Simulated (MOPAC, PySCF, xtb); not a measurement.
Dimer: HCl (SMILES Cl) (first 2 atoms) with H2S (SMILES S); geometry from B3LYP-D3(BJ)/def2-TZVP, rigid monomers moved along the line of their centres of mass till H2···S3 is 2.15 Å.
(charge 0, multiplicity 1):
| atom | x (Å) | y (Å) | z (Å) |
|---|---|---|---|
| Cl | -0.2347 | 0.3158 | -0.7019 |
| H | -0.5117 | 0.4862 | 0.5567 |
| S | -0.8626 | 0.5982 | 2.6739 |
| H | 0.4314 | 0.3637 | 2.9482 |
| H | -1.1772 | -0.7063 | 2.7370 |

Counterpoise-corrected where a basis set is named; no monomer relaxation. Rows marked so take none.

Rows in 3-21G, 6-311+G** carry no dispersion term and start afresh at each structure. The state that PM7 reach isn't checked; PM7 holds dispersion and hydrogen-bond terms.

Codes used: MOPAC for PM7 (differences of heats of formation); PySCF for 3-21G rows, 6-311+G** rows; xtb for the GFN methods. Each number belongs to the level named beside it.

**Question.** One of these levels gives -14.6 kJ/mol for the interaction energy. Which one is it?
A. GFN-FF
B. B3LYP/6-311+G** (no counterpoise)
C. HF/3-21G (no counterpoise)
D. PM7

**Answer.** A, GFN-FF. The others give -2.6 (PM7), -4.1 (HF/3-21G (no counterpoise)), -10.1 (B3LYP/6-311+G** (no counterpoise))
